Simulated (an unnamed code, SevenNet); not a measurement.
Volume per atom of C (R-3m, No. 166, 8 atoms in the cell; start mp-569416; graphene layers in another stacking than graphite's usual one) at several levels of theory

No measured value is used here.

```tsv
level (code)	value (Å³/atom)
SevenNet-l3i5	13.29
LDA (unnamed code)	8.77
PBE (unnamed code)	11.72
PBE-D3(BJ) (unnamed code)	8.99
```

SevenNet-l3i5: the layers stay in slabs of four with a wide empty gap between the slabs, as in the start, so this volume reflects the start and is no equilibrium volume of the stacked solid. PBE: without a dispersion term it hardly binds the layers, so they sit far apart and the volume is only loosely fixed. SevenNet-l3i5, LDA, PBE, PBE-D3(BJ): the relaxation could not lower the start's symmetry, so the cell can be a saddle point above a distorted one. The unnamed code's density-functional and Hartree–Fock values are scalar-relativistic unless marked +SOC, with PAW data made under PBE.

Machine-learned potentials (SevenNet-l3i5) are trained on DFT data: a solid inside that data is no test of them.

A start named mp-… is a Materials Project structure, which need not be a measured phase.

The unnamed code is an electronic-structure program.
